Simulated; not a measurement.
Born–Oppenheimer molecular dynamics of F2H2Si (5 atoms, charge 0, multiplicity 1). It starts at the highest image of a converged band. Of that band: Neighbouring images differ by up to 1.8 eV, so the band resolves the path poorly. A vibrational analysis at the climbing image gives one clearly imaginary mode, 1212i cm⁻¹: a first-order saddle point.

Theory: RKS B3LYP-D4/def2-SVP.

```yaml
ensemble: NVE (velocity Verlet)
time_step: 0.5 fs
steps_asked: 200
starting_velocities_drawn_for: 100 K
seed: 10782
```

Frames 1 fs apart, positions in Å.

Velocities at 0.0 fs (Å/ps):

```
Si -0.20 0.19 -0.63
F 0.24 -0.46 2.27
H 14.03 -7.49 -13.91
F -0.94 1.07 -0.84
H 4.70 -9.28 4.56
```

```xyz
5
Properties=species:S:1:pos:R:3 time_fs=0.0 energy_less_start_eV=0.000 T=100
Si 0.199 -0.054 -0.394
F 0.921 0.020 1.424
H 1.612 0.050 0.492
F -0.755 1.267 -0.433
H -0.795 -1.177 -0.252
5
Properties=species:S:1:pos:R:3 time_fs=1.0 energy_less_start_eV=0.002 T=96
Si 0.199 -0.053 -0.394
F 0.921 0.020 1.426
H 1.626 0.042 0.478
F -0.755 1.268 -0.434
H -0.790 -1.187 -0.248
5
Properties=species:S:1:pos:R:3 time_fs=2.0 energy_less_start_eV=0.005 T=87
Si 0.198 -0.053 -0.395
F 0.921 0.019 1.428
H 1.638 0.035 0.463
F -0.756 1.269 -0.435
H -0.785 -1.195 -0.243
5
Properties=species:S:1:pos:R:3 time_fs=3.0 energy_less_start_eV=0.008 T=80
Si 0.198 -0.053 -0.395
F 0.921 0.019 1.430
H 1.647 0.027 0.448
F -0.757 1.270 -0.435
H -0.779 -1.202 -0.240
5
Properties=species:S:1:pos:R:3 time_fs=4.0 energy_less_start_eV=0.008 T=80
Si 0.198 -0.053 -0.395
F 0.922 0.018 1.432
H 1.653 0.020 0.430
F -0.758 1.271 -0.436
H -0.772 -1.208 -0.238
5
Properties=species:S:1:pos:R:3 time_fs=5.0 energy_less_start_eV=0.002 T=95
Si 0.198 -0.053 -0.395
F 0.922 0.018 1.434
H 1.654 0.013 0.410
F -0.759 1.272 -0.437
H -0.764 -1.211 -0.236
5
Properties=species:S:1:pos:R:3 time_fs=6.0 energy_less_start_eV=-0.011 T=128
Si 0.199 -0.053 -0.395
F 0.922 0.017 1.435
H 1.651 0.007 0.385
F -0.759 1.272 -0.438
H -0.755 -1.213 -0.237
5
Properties=species:S:1:pos:R:3 time_fs=7.0 energy_less_start_eV=-0.033 T=186
Si 0.199 -0.052 -0.393
F 0.922 0.017 1.436
H 1.645 0.001 0.356
F -0.760 1.273 -0.439
H -0.746 -1.214 -0.240
5
Properties=species:S:1:pos:R:3 time_fs=8.0 energy_less_start_eV=-0.068 T=275
Si 0.199 -0.052 -0.392
F 0.921 0.016 1.437
H 1.636 -0.004 0.319
F -0.760 1.273 -0.441
H -0.736 -1.213 -0.244
5
Properties=species:S:1:pos:R:3 time_fs=9.0 energy_less_start_eV=-0.120 T=411
Si 0.200 -0.051 -0.389
F 0.921 0.016 1.437
H 1.627 -0.008 0.274
F -0.760 1.273 -0.442
H -0.727 -1.212 -0.251
5
Properties=species:S:1:pos:R:3 time_fs=10.0 energy_less_start_eV=-0.200 T=617
Si 0.201 -0.051 -0.386
F 0.919 0.015 1.437
H 1.620 -0.012 0.218
F -0.760 1.273 -0.443
H -0.719 -1.211 -0.261
5
Properties=species:S:1:pos:R:3 time_fs=11.0 energy_less_start_eV=-0.320 T=929
Si 0.202 -0.050 -0.382
F 0.918 0.014 1.437
H 1.617 -0.014 0.150
F -0.760 1.273 -0.445
H -0.711 -1.211 -0.275
```

Of the whole run (100 fs, mean temperature of the second half 4136 K): The conserved energy stayed within 1.7 meV per atom of its start (net change -0.055 meV per atom), so the integration is sound. The kinetic energy rose, since the run started high on the potential surface and went downhill. A run of 0.1 ps of so small a system gives no equilibrium averages. The orbitals stay closed-shell, which can raise the energy where a bond breaks towards radicals; this wasn't checked here.

Time of the run: 3.2 min on 1 thread of Arm Neoverse V2, on a shared host, peak memory 0.099 GiB.
